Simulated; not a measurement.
All numbers were calculated with an electronic-structure code.

A structure relaxed at PBE0-D4/def2-TZVP, charge 0, multiplicity 1:

```xyz
8

Cl    2.053    0.568   -0.414
C     0.503   -0.254   -0.582
C    -0.514    0.159    0.471
Cl    0.055   -0.232    2.094
Cl   -1.987   -0.775    0.125
Cl   -0.879    1.881    0.362
H     0.096   -0.021   -1.563
H     0.672   -1.326   -0.493
```

(1) Give its formula and SMILES.

(2) Point group (tolerance 0.08 Å, 0.16 Å for H)?

(3) Summarise the bond lengths by kind.

Results:

(1) C2H2Cl4, `ClCC(Cl)(Cl)Cl`.

(2) Cs.

(3) 4 × C–Cl 1.762 to 1.778 Å; 1 × C–C 1.522 Å; 2 × C–H 1.089 Å.

Wall times of runs on this molecule (8 atoms): PBE0-D4/def2-TZVP relaxation, 43 s; PBE0-D4/def2-TZVP vibrational analysis, 3.3 min. They ran on 4 threads of Arm Neoverse V1. The hosts were shared, and the program was a development build.
